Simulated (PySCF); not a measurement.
Compound: N-methylpropionamide, C4H9NO.
Structure used (GFN2-xTB), in Å, numbered top down from 1:
```
atom  x, y, z in Å
C1    -2.398    0.337   -0.242
C2    -1.147   -0.496   -0.485
C3     0.115    0.276   -0.125
O4     0.120    1.407    0.305
N5     1.252   -0.434   -0.332
C6     2.563    0.099   -0.055
H7    -3.291   -0.233   -0.486
H8    -2.373    1.236   -0.853
H9    -2.444    0.642    0.800
H10   -1.086   -0.789   -1.536
H11   -1.179   -1.408    0.118
H12    1.195   -1.371   -0.697
H13    3.083   -0.512    0.685
H14    3.163    0.150   -0.965
H15    2.423    1.104    0.340
```

A PySCF run (density fitting, gas phase, GFN2-xTB geometry) gave HOMO -7.10 eV, LUMO 0.16 eV, dipole 3.71 D.

**Question.** Which of these levels was it?
A. PBE0/pcSseg-1
B. HF/pcSseg-1
C. B3LYP/def2-SVPD

**Answer.** C. It is B3LYP/def2-SVPD. All candidates on this geometry:

```csv
level and settings,kind,basis functions,SCF cycles,E (Eh),HOMO (eV),LUMO (eV),dipole (D)
B3LYP/def2-SVPD,global hybrid,195,15,-287.6528,-7.10,0.16,3.71
PBE0/pcSseg-1,global hybrid,147,14,-287.4732,-7.25,1.03,3.68
"HF/pcSseg-1, grid level 3, fitting basis def2-universal-jkfit",Hartree–Fock,147,11,-285.9996,-10.56,3.98,3.95
```

The nearest other candidate, by the summed differences of HOMO and LUMO, is PBE0/pcSseg-1: its HOMO differs by -0.15 eV and its LUMO by +0.87 eV. Cycle counts include a coarse-grid stage where the run had one.

Wall-clock times with 15 atoms in the input: HF/pcSseg-1 NMR shielding, 4.2 s on one thread of Arm Neoverse V2; PBE0/pcSseg-1 NMR shielding, 11 s on one thread (processor not recorded); TDDFT B3LYP/def2-SVPD, 25 s on one thread (processor not recorded). Each time covers all that its run computed. Some hosts were shared with other jobs, which can slow a run.
